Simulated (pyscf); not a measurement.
HO–P(OH)–OH + H₂O -> H₂O + HO–P(OH)–OH (four-centre exchange; singlet surface; O–P, H–O broken, H–O, O–P formed). Single points on ωB97X-D3(BJ)/def2-SVP structures (PySCF, gas phase). Energies in kcal/mol from the separated reactants.

| level | barrier | reaction energy |
|---|---|---|
| ωB97X-D3(BJ)/def2-TZVP | … | 0.0 |
| r²SCAN/def2-TZVP | 35.4 | 0.0 |
| B3LYP-D3(BJ)/def2-TZVP | 37.9 | 0.0 |
| PBE0-D3(BJ)/def2-TZVP | 36.9 | 0.0 |
| M06-2X/def2-TZVP | … | 0.0 |
| HF/def2-TZVP | 63.7 | 0.0 |

Complete the blanks.


- ωB97X-D3(BJ)/def2-TZVP, barrier: 40.1
- M06-2X/def2-TZVP, barrier: 39.3

The functionals in the table span 4.7 kcal/mol in this barrier, from r²SCAN to ωB97X-D3(BJ). On the reactant side the descent ends in a complex of the two intact molecules (not fully relaxed), 8.4 kcal/mol under the separated species and 48.5 kcal/mol under the saddle at ωB97X-D3(BJ)/def2-TZVP. On the product side the descent ends in a complex (not fully relaxed), 7.1 kcal/mol under the separated species and 47.2 kcal/mol under the saddle at ωB97X-D3(BJ)/def2-TZVP. The same reactants have a lower exit, to O=P–OH + H₂O + H₂O (highest point, the separated products, at +22.5 kcal/mol at ωB97M-D3(BJ), against +38.7 kcal/mol here). This is the saddle that the search found; another between the same sides may lie lower.
